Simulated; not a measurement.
Basis-set extrapolation for C3H3ClO, SMILES `C#CC(O)Cl` (PBE0-D4/def2-TZVP geometry, frozen core). Multiplicity 1, RHF reference.

```
                      def2-TZVPP   def2-QZVPP
                 HF  -649.722202  -649.743130
    MP2 correlation    -0.894242    -0.963512
CCSD(T) correlation    -0.964988      not run
```

Energies in hartree. Use E(X) = E(∞) + A·exp(−7.88·√X) for Hartree–Fock and E(X) = E(∞) + B·X^(−2.97) for correlation, with X = 3 and 4, and add CCSD(T) minus MP2 of the smaller set to the MP2 limit.

Problem. What is the CCSD(T) energy at the basis-set limit?

Solution. HF limit: -649.743130 + (-0.020928) × 0.13774 = -649.74601. MP2 limit: -0.963512 + (-0.069270) × 0.74074 = -1.01482. Higher-order term: -0.964988 − (-0.894242) = -0.07075. Total: -650.83158 hartree, 379.1 kJ/mol below CCSD(T)/def2-TZVPP.

Wall times of runs on this molecule (8 atoms): PBE0-D4/def2-TZVPP single point, 3.2 s; PBE0-D4/def2-TZVP vibrational analysis, 2.2 min. They ran on 2 threads of Arm Neoverse V2. The hosts were shared with other jobs. The program was a development build.
